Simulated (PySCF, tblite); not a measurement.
# C3H6O, a complex of two parts: NMR shifts, interaction energy, spin-spin couplings and core binding energies, part 3 of 3

tblite 0.8.0 and PySCF 2.14.0. Atoms count from 0, parts from 1. Earlier steps stand in the parts before.

## 7. Spin-spin couplings: B3LYP/pcJ-1

What the job is given:

```
{"job": {"kind": "j", "xc": "B3LYP", "basis": "pcJ-1"}, "charge": 0, "multiplicity": 1, "parts": [{"atoms": "0-5", "charge": 0, "multiplicity": 1}, {"atoms": "6-9", "charge": 0, "multiplicity": 1}]}
C     -0.179127    -0.044210     0.006088
O      1.029603     0.666195    -0.022075
H     -0.255168    -0.779476    -0.814432
H     -0.994315     0.681885    -0.110843
H     -0.333165    -0.574933     0.963390
H      1.759552     0.039264     0.025328
C      3.361271    -1.686352    -0.507367
C      2.955248    -2.000697     0.587311
H      3.725817    -1.409994    -1.479734
H      2.596564    -2.280456     1.560721
```

With the program's defaults for keys left out, this is: B3LYP/pcJ-1 indirect spin-spin coupling, non-relativistic, gas phase.

Log:

```text
coarse grid: 8064 points
cycle   1  E = -192.9340745492  dE =  1.573e-01  |g| = 7.108e-01  |ddm| = 2.358e+00
cycle   2  E = -192.8460039029  dE =  8.807e-02  |g| = 1.013e+00  |ddm| = 1.147e+00
cycle   3  E = -193.0270520670  dE = -1.810e-01  |g| = 9.827e-02  |ddm| = 7.131e-01
cycle   4  E = -193.0287681158  dE = -1.716e-03  |g| = 3.385e-02  |ddm| = 7.174e-02
cycle   5  E = -193.0290001951  dE = -2.321e-04  |g| = 1.215e-02  |ddm| = 2.491e-02
cycle   6  E = -193.0290250564  dE = -2.486e-05  |g| = 6.604e-03  |ddm| = 9.944e-03
cycle   7  E = -193.0290357478  dE = -1.069e-05  |g| = 8.624e-04  |ddm| = 3.885e-03
cycle   8  E = -193.0290359173  dE = -1.695e-07  |g| = 1.930e-04  |ddm| = 6.295e-04
final grid: 77064 points
cycle   9  E = -193.0722836026  dE = -9.569e-05  |g| = 4.624e-03  |ddm| = 1.360e-02
cycle  10  E = -193.0722823065  dE =  1.296e-06  |g| = 5.095e-03  |ddm| = 5.431e-03
cycle  11  E = -193.0722878614  dE = -5.555e-06  |g| = 7.664e-04  |ddm| = 3.017e-03
cycle  12  E = -193.0722879252  dE = -6.381e-08  |g| = 4.503e-04  |ddm| = 6.404e-04
cycle  13  E = -193.0722879613  dE = -3.613e-08  |g| = 3.755e-05  |ddm| = 2.651e-04
cycle  14  E = -193.0722879616  dE = -2.871e-10  |g| = 1.127e-05  |ddm| = 3.118e-05
converged SCF energy = -193.0722879616

Indirect spin-spin couplings (Hz)
  i      j    bonds     total        FC       PSO       DSO        SD
  0 C    1 O    1     18.907    21.700    -1.077    -0.069    -1.647
  0 C    2 H    1    141.407   140.150     0.451     0.663     0.143
  0 C    3 H    1    148.647   147.469     0.370     0.640     0.168
  0 C    4 H    1    140.877   139.611     0.468     0.664     0.133
  0 C    5 H    2     -2.819    -2.941     0.777    -0.684     0.028
  1 O    2 H    2     -2.651    -2.174    -0.894     0.254     0.163
  1 O    3 H    2    -13.965   -13.299    -0.976     0.179     0.130
  1 O    4 H    2     -3.125    -2.647    -0.898     0.250     0.169
  1 O    5 H    1    -75.099   -63.562   -10.996    -0.308    -0.233
  1 O    6 C   99      0.262     0.223     0.111    -0.005    -0.066
  1 O    7 C   99      0.200     0.217     0.071    -0.004    -0.084
  1 O    9 H   99      0.188     0.220    -0.070     0.038     0.000
  2 H    3 H    2    -12.530   -12.488     2.603    -2.644         -
  2 H    4 H    2     -7.766    -7.753     2.576    -2.589         -
  2 H    5 H    3      2.252     2.457     0.760    -0.965         -
  3 H    4 H    2    -12.382   -12.343     2.583    -2.622         -
  3 H    5 H    3     17.217    17.322     4.560    -4.664         -
  4 H    5 H    3      0.888     1.112     1.037    -1.261         -
  5 H    6 C   99     -0.799    -0.830    -0.741     0.685     0.087
  5 H    7 C   99     -0.803    -0.819    -0.762     0.663     0.114
  6 C    7 C    1    207.962   187.016     8.470     0.032    12.443
  6 C    8 H    1    276.238   276.289    -1.122     0.355     0.716
  6 C    9 H    2     53.730    48.333     5.825    -1.263     0.834
  7 C    8 H    2     53.836    48.442     5.825    -1.265     0.834
  7 C    9 H    1    275.648   275.688    -1.117     0.364     0.712
  8 H    9 H    3     10.943     9.950     4.358    -3.366         -

== part 1 alone, relaxed ==
coarse grid: 4656 points
cycle   1  E = -115.6322185766  dE =  6.305e-02  |g| = 6.429e-01  |ddm| = 1.607e+00
cycle   2  E = -115.5441861634  dE =  8.803e-02  |g| = 9.655e-01  |ddm| = 9.968e-01
cycle   3  E = -115.7042057726  dE = -1.600e-01  |g| = 5.073e-02  |ddm| = 6.318e-01
cycle   4  E = -115.7045694817  dE = -3.637e-04  |g| = 2.528e-02  |ddm| = 3.836e-02
cycle   5  E = -115.7047097213  dE = -1.402e-04  |g| = 5.036e-03  |ddm| = 1.727e-02
cycle   6  E = -115.7047148972  dE = -5.176e-06  |g| = 2.617e-04  |ddm| = 2.918e-03
final grid: 43904 points
cycle   7  E = -115.7298485046  dE = -6.062e-05  |g| = 4.257e-03  |ddm| = 7.163e-03
cycle   8  E = -115.7298468036  dE =  1.701e-06  |g| = 4.924e-03  |ddm| = 5.049e-03
cycle   9  E = -115.7298521025  dE = -5.299e-06  |g| = 4.790e-04  |ddm| = 2.798e-03
cycle  10  E = -115.7298521146  dE = -1.215e-08  |g| = 3.960e-04  |ddm| = 4.464e-04
cycle  11  E = -115.7298521409  dE = -2.634e-08  |g| = 9.326e-06  |ddm| = 2.197e-04
cycle  12  E = -115.7298521410  dE = -1.228e-11  |g| = 1.942e-06  |ddm| = 7.822e-06
converged SCF energy = -115.7298521410

Indirect spin-spin couplings (Hz)
  i      j    bonds     total        FC       PSO       DSO        SD
  0 C    1 O    1     18.922    21.878    -1.198    -0.062    -1.696
  0 C    2 H    1    141.992   140.765     0.464     0.618     0.145
  0 C    3 H    1    149.401   148.260     0.358     0.611     0.172
  0 C    4 H    1    142.019   140.793     0.464     0.618     0.145
  0 C    5 H    2     -2.538    -2.687     0.905    -0.794     0.038
  1 O    2 H    2     -2.592    -2.198    -0.835     0.275     0.166
  1 O    3 H    2    -14.531   -13.874    -0.973     0.189     0.126
  1 O    4 H    2     -2.606    -2.212    -0.835     0.275     0.167
  1 O    5 H    1    -72.559   -59.224   -12.759    -0.253    -0.323
  2 H    3 H    2    -12.424   -12.681     2.678    -2.738     0.317
  2 H    4 H    2     -7.101    -7.373     2.739    -2.779     0.311
  2 H    5 H    3      1.508     1.681     1.240    -1.479     0.065
  3 H    4 H    2    -12.413   -12.671     2.678    -2.738     0.317
  3 H    5 H    3     17.819    17.931     4.779    -4.907     0.016
  4 H    5 H    3      1.461     1.637     1.248    -1.488     0.064

== part 2 alone, relaxed ==
coarse grid: 3416 points
cycle   1  E = -77.2947057177  dE =  8.527e-02  |g| = 3.217e-01  |ddm| = 1.724e+00
cycle   2  E = -77.2978215138  dE = -3.116e-03  |g| = 2.977e-01  |ddm| = 5.038e-01
cycle   3  E = -77.3207220619  dE = -2.290e-02  |g| = 1.326e-02  |ddm| = 2.059e-01
cycle   4  E = -77.3207613163  dE = -3.925e-05  |g| = 1.723e-03  |ddm| = 1.044e-02
cycle   5  E = -77.3207619004  dE = -5.841e-07  |g| = 1.266e-04  |ddm| = 1.488e-03
final grid: 33160 points
cycle   6  E = -77.3389538720  dE = -3.259e-05  |g| = 2.412e-03  |ddm| = 8.448e-03
cycle   7  E = -77.3389540759  dE = -2.039e-07  |g| = 2.144e-03  |ddm| = 3.164e-03
cycle   8  E = -77.3389552935  dE = -1.218e-06  |g| = 1.351e-04  |ddm| = 1.540e-03
cycle   9  E = -77.3389552944  dE = -8.488e-10  |g| = 9.771e-05  |ddm| = 9.998e-05
cycle  10  E = -77.3389552967  dE = -2.316e-09  |g| = 1.816e-05  |ddm| = 6.314e-05
cycle  11  E = -77.3389552968  dE = -8.100e-11  |g| = 6.845e-07  |ddm| = 9.962e-06
converged SCF energy = -77.3389552968

Indirect spin-spin couplings (Hz)
  i      j    bonds     total        FC       PSO       DSO        SD
  0 C    1 C    1    213.589   192.033     8.861     0.017    12.678
  0 C    2 H    1    273.488   273.476    -0.996     0.305     0.703
  0 C    3 H    2     53.818    48.394     5.910    -1.312     0.827
  1 C    2 H    2     53.793    48.368     5.910    -1.312     0.827
  1 C    3 H    1    273.464   273.453    -0.996     0.305     0.703
  2 H    3 H    3     11.475     9.865     4.462    -3.482     0.631
```

Run time: 20 s. Hardware: 1 thread of Arm Neoverse V1, shared host; peak memory 0.77 GiB.

Couplings of 1 Hz or more over one to four bonds, nine at most for each number (isotopes 13C, 1H, 17O):

```
 pair  bonds  J (Hz)  Fermi contact (Hz)  dihedral (°)
C6–H8      1   276.2               276.3             –
C7–H9      1   275.6               275.7             –
C6–C7      1   208.0               187.0             –
C0–H3      1   148.6               147.5             –
C0–H2      1   141.4               140.2             –
C0–H4      1   140.9               139.6             –
O1–H5      1   -75.1               -63.6             –
C0–O1      1    18.9                21.7             –
C7–H8      2    53.8                48.4             –
C6–H9      2    53.7                48.3             –
O1–H3      2   -14.0               -13.3             –
H2–H3      2   -12.5               -12.5             –
H3–H4      2   -12.4               -12.3             –
H2–H4      2    -7.8                -7.8             –
O1–H4      2    -3.1                -2.6             –
C0–H5      2    -2.8                -2.9             –
O1–H2      2    -2.7                -2.2             –
H3–H5      3    17.2                17.3          -177
H8–H9      3    10.9                 9.9             –
H2–H5      3     2.3                 2.5           -58
```

The spin-dipole term was solved for some atoms only; pairs without it lack that part.

Quadrupole couplings from the field gradients of the same density:

```
atom  isotope  eQq/h (MHz)     η
  O1      17O         11.7  0.94
```

What binding changes (parts relaxed alone, same level, their own basis):

```
 pair  alone (Hz)  in the cluster  change (Hz)
C6–C7       213.6           208.0         -5.6
C6–H8       273.5           276.2         +2.8
O1–H5       -72.6           -75.1         -2.5
C7–H9       273.5           275.6         +2.2
C0–H4       142.0           140.9         -1.1
C0–H3       149.4           148.6         -0.8
```

## 8. Core-electron binding energies: SCAN, X2C

Settings changed since step 7:

```diff
@@ -1,2 +1,2 @@
-{"job": {"kind": "j", "xc": "B3LYP", "basis": "pcJ-1"}, "charge": 0, "multiplicity": 1, "parts": [{"atoms": "0-5", "charge": 0, "multiplicity": 1}, {"atoms": "6-9", "charge": 0, "multiplicity": 1}]}
+{"job": {"kind": "xps", "holes": 3}, "charge": 0, "multiplicity": 1, "parts": [{"atoms": "0-5", "charge": 0, "multiplicity": 1}, {"atoms": "6-9", "charge": 0, "multiplicity": 1}]}
 C     -0.179127    -0.044210     0.006088
```

With the program's defaults for keys left out, this is: delta-SCF UKS SCAN, pcX-2 on the ionised atom, pcseg-1 elsewhere, spin-free X2C.

Log:

```text
ground state, core basis on atom 0 (C), 117 functions
  cycle   1  E = -192.93772836  |g| = 6.54e-01
  cycle   2  E = -192.82906163  |g| = 9.91e-01
  cycle   3  E = -193.02522994  |g| = 1.26e-01
  cycle   4  E = -193.02859683  |g| = 3.16e-02
  cycle   5  E = -193.02875897  |g| = 1.77e-02
  cycle   6  E = -193.02881892  |g| = 8.88e-03
  cycle   7  E = -193.02883930  |g| = 1.95e-03
  cycle   8  E = -193.02884030  |g| = 3.22e-04
  E(ground) = -193.03571692 Eh
hole in C 1s of atom 0
  cycle   1  E = -181.75356820  |g| = 1.49e+00
  cycle   2  E = -180.16645341  |g| = 2.15e+00
  cycle   3  E = -182.15579247  |g| = 5.38e-01
  cycle   4  E = -182.25470457  |g| = 3.21e-01
  cycle   5  E = -182.28950675  |g| = 1.05e-01
  cycle   6  E = -182.29297254  |g| = 3.93e-02
  cycle   7  E = -182.29333198  |g| = 3.05e-02
  cycle   8  E = -182.29381841  |g| = 8.97e-03
  cycle   9  E = -182.29387911  |g| = 2.76e-03
  cycle  10  E = -182.29389074  |g| = 1.14e-03
  cycle  11  E = -182.29389127  |g| = 2.30e-04
  E(ion) = -182.29980236 Eh   <S^2> = 0.7719   hole on atom = 1.000   binding energy = 292.139 eV
ground state, core basis on atom 1 (O), 117 functions
  cycle   1  E = -193.05723050  |g| = 9.19e-02
  cycle   2  E = -193.05721690  |g| = 1.83e-02
  cycle   3  E = -193.05716171  |g| = 2.55e-02
  cycle   4  E = -193.05728731  |g| = 2.98e-03
  cycle   5  E = -193.05728909  |g| = 4.58e-04
  E(ground) = -193.06290043 Eh
hole in O 1s of atom 1
  cycle   1  E = -172.47280561  |g| = 2.21e+00
  cycle   2  E = -171.86639167  |g| = 2.25e+00
  cycle   3  E = -173.19781767  |g| = 4.50e-01
  cycle   4  E = -173.25669924  |g| = 1.59e-01
  cycle   5  E = -173.27015329  |g| = 5.40e-02
  cycle   6  E = -173.27059244  |g| = 4.54e-02
  cycle   7  E = -173.27170705  |g| = 6.65e-03
  cycle   8  E = -173.27173170  |g| = 1.14e-03
  cycle   9  E = -173.27173141  |g| = 6.03e-04
  cycle  10  E = -173.27173193  |g| = 1.85e-04
  E(ion) = -173.27792806 Eh   <S^2> = 0.7616   hole on atom = 1.000   binding energy = 538.377 eV
ground state, core basis on atom 6 (C), 117 functions
  cycle   1  E = -193.03100935  |g| = 5.96e-02
  cycle   2  E = -193.03050327  |g| = 5.07e-02
  cycle   3  E = -193.03033603  |g| = 5.51e-02
  cycle   4  E = -193.03111086  |g| = 1.13e-02
  cycle   5  E = -193.03113791  |g| = 8.83e-04
  cycle   6  E = -193.03113857  |g| = 1.58e-04
  E(ground) = -193.03913306 Eh
hole in C 1s of atom 6
  cycle   1  E = -181.75859735  |g| = 1.50e+00
  cycle   2  E = -176.07574637  |g| = 2.69e+00
  cycle   3  E = -181.49668667  |g| = 1.28e+00
  cycle   4  E = -182.17585295  |g| = 5.17e-01
  cycle   5  E = -182.23122889  |g| = 4.03e-01
  cycle   6  E = -182.27993494  |g| = 1.97e-01
  cycle   7  E = -182.31148307  |g| = 7.14e-02
  cycle   8  E = -182.31448769  |g| = 2.43e-02
  cycle   9  E = -182.31496517  |g| = 1.54e-02
  cycle  10  E = -182.31523276  |g| = 1.11e-02
  cycle  11  E = -182.31550242  |g| = 4.84e-03
  cycle  12  E = -182.31554757  |g| = 1.66e-03
  cycle  13  E = -182.31555116  |g| = 5.61e-04
  cycle  14  E = -182.31555151  |g| = 2.77e-04
  E(ion) = -182.32243127 Eh   <S^2> = 0.8624   hole on atom = 1.000   binding energy = 291.616 eV

== part 1 alone, relaxed ==
ground state, core basis on atom 0 (C), 79 functions
  cycle   1  E = -115.66727069  |g| = 5.76e-01
  cycle   2  E = -115.56321337  |g| = 9.32e-01
  cycle   3  E = -115.73028688  |g| = 6.96e-02
  cycle   4  E = -115.73102629  |g| = 3.47e-02
  cycle   5  E = -115.73129365  |g| = 6.11e-03
  cycle   6  E = -115.73130135  |g| = 5.61e-04
  cycle   7  E = -115.73130254  |g| = 1.27e-04
  E(ground) = -115.73429462 Eh
hole in C 1s of atom 0
  cycle   1  E = -104.44853429  |g| = 1.49e+00
  cycle   2  E = -103.84834574  |g| = 1.80e+00
  cycle   3  E = -104.92770302  |g| = 3.99e-01
  cycle   4  E = -104.96337811  |g| = 2.39e-01
  cycle   5  E = -104.98420690  |g| = 3.57e-02
  cycle   6  E = -104.98466769  |g| = 6.27e-03
  cycle   7  E = -104.98469738  |g| = 2.67e-03
  cycle   8  E = -104.98470623  |g| = 1.23e-03
  cycle   9  E = -104.98470862  |g| = 2.71e-04
  E(ion) = -104.98683754 Eh   <S^2> = 0.7717   hole on atom = 1.000   binding energy = 292.453 eV
ground state, core basis on atom 1 (O), 79 functions
  cycle   1  E = -115.76013629  |g| = 9.20e-02
  cycle   2  E = -115.76012013  |g| = 1.95e-02
  cycle   3  E = -115.76004833  |g| = 2.86e-02
  cycle   4  E = -115.76019133  |g| = 2.48e-03
  cycle   5  E = -115.76019269  |g| = 4.28e-04
  E(ground) = -115.76207221 Eh
hole in O 1s of atom 1
  cycle   1  E = -95.16232189  |g| = 2.21e+00
  cycle   2  E = -94.86374415  |g| = 2.10e+00
  cycle   3  E = -95.92145224  |g| = 3.49e-01
  cycle   4  E = -95.95048570  |g| = 5.04e-02
  cycle   5  E = -95.95119972  |g| = 2.61e-02
  cycle   6  E = -95.95150899  |g| = 6.07e-03
  cycle   7  E = -95.95152576  |g| = 1.21e-03
  cycle   8  E = -95.95152666  |g| = 3.25e-04
  E(ion) = -95.95408472 Eh   <S^2> = 0.7617   hole on atom = 1.000   binding energy = 539.003 eV

== part 2 alone, relaxed ==
ground state, core basis on atom 0 (C), 69 functions
  cycle   1  E = -77.28475630  |g| = 3.71e-01
  cycle   2  E = -77.27979982  |g| = 3.87e-01
  cycle   3  E = -77.32054992  |g| = 1.87e-02
  cycle   4  E = -77.32033516  |g| = 3.41e-02
  cycle   5  E = -77.32064907  |g| = 1.41e-03
  cycle   6  E = -77.32064962  |g| = 2.30e-04
  E(ground) = -77.32180190 Eh
hole in C 1s of atom 0
  cycle   1  E = -66.06713688  |g| = 1.50e+00
  cycle   2  E = -65.23403990  |g| = 1.85e+00
  cycle   3  E = -66.22943485  |g| = 9.15e-01
  cycle   4  E = -66.58357602  |g| = 2.43e-01
  cycle   5  E = -66.61583245  |g| = 4.12e-02
  cycle   6  E = -66.61727352  |g| = 1.45e-02
  cycle   7  E = -66.61782736  |g| = 9.81e-03
  cycle   8  E = -66.61819248  |g| = 5.63e-03
  cycle   9  E = -66.61827004  |g| = 1.54e-03
  cycle  10  E = -66.61827294  |g| = 3.34e-04
  E(ion) = -66.61835154 Eh   <S^2> = 0.8690   hole on atom = 1.000   binding energy = 291.256 eV
```

Run time: 22 s. Hardware: 1 thread of Arm Neoverse V1, shared host; peak memory 0.49 GiB.

Binding energies by hole, beside the orbital energy of the ground state; the difference holds orbital relaxation and, for a density functional, its self-interaction error:

```
     hole  stands for              environment          ΔSCF (eV)  −ε (eV)   ⟨S²⟩
C1s on C0          C0  carbon bonded to O, 3 H             292.14    274.5  0.772
O1s on O1          O1    oxygen bonded to C, H             538.38    516.1  0.762
C1s on C6          C6    carbon bonded to C, H  291.62 (doubtful)    274.4  0.862
```

Doubtful: the ion did not converge, its hole moved, or its ⟨S²⟩ is well above 0.75.

Against the parts alone, each relaxed by itself:

```
     hole  alone (eV)  in the cluster  change (eV)
C1s on C0      292.45          292.14        -0.31
O1s on O1      539.00          538.38        -0.63
```

## 9. Side by side

Energies in kcal/mol, with wall time:

```
                    run  counterpoise  BSSE  electrostatic  Pauli  orbital  dispersion  time
wB97M-D3(BJ)/def2-TZVPD         -3.08  0.08          -4.11   4.06    -1.85       -1.25  51 s
 PBE0-D3(BJ)/def2-TZVPD         -3.26  0.07          -3.97   3.69    -2.08       -0.96  21 s
```

## 10. What came out

The summary covers parts 1 to 3.

| quantity | value |
| --- | --- |
| binding energy (GFN2-xTB) | -2.11 kcal/mol |
| point group | C1 |
| rotational constants (main isotopes) | 16.11, 2.72, 2.55 GHz |
| shieldings of C, H (PBE0/pcSseg-2) | C6 105.4, C7 105.7, C0 131.1, H2 27.8, H4 27.9, H3 27.9, H9 29.6, H8 29.7 ppm and more |
| largest proton shift on binding | H5, +1.84 ppm |
| interaction energy, counterpoise (wB97M-D3(BJ)/def2-TZVPD) | -3.08 kcal/mol |
| superposition error | 0.08 kcal/mol |
| binding energy (with deformation) | -2.98 kcal/mol |
| largest coupling of the table (B3LYP/pcJ-1) | ¹J(C,H) C6–H8, 276.2 Hz |
| C1s binding energies, SCAN/pcX-2 (standing for 1 of 3 atoms) | C0 292.14 eV |
| O1s binding energies, SCAN/pcX-2 | O1 538.38 eV |
| range of the interaction energy over the runs of this table | -3.26 to -3.08 kcal/mol |

In words: In the structure that the search hands on, at its xTB geometry, the leading contact, judged by the atoms' radii, is H5···C6 (inside the van der Waals sum, 2.27 Å). A later relaxation moves these distances. The start of the PBE0/def2-SVPD relaxation was shaken at random by about 0.01 Å, so part of the energy gained, and of the first lengths quoted, undoes that. Hydrogens of an XH3 group are listed apart at this fixed geometry; free rotation makes them one line at their mean. On binding (GIAO PBE0/pcSseg-2 NMR shielding, non-relativistic, gas phase), H5 moves most among the protons, 1.84 ppm downfield. Of the attraction, electrostatic 57 %, orbital 26 %, dispersion 17 %; Pauli repulsion takes back 4.06 kcal/mol. In the run at B3LYP/pcJ-1, the largest coupling of the table is C6–H8, 276.2 Hz, of which the Fermi-contact term gives 276.3 Hz. Binding moves the O1s level of O1 by -0.63 eV. The interaction energy runs from -3.26 (PBE0-D3(BJ)/def2-TZVPD) to -3.08 kcal/mol (wB97M-D3(BJ)/def2-TZVPD).
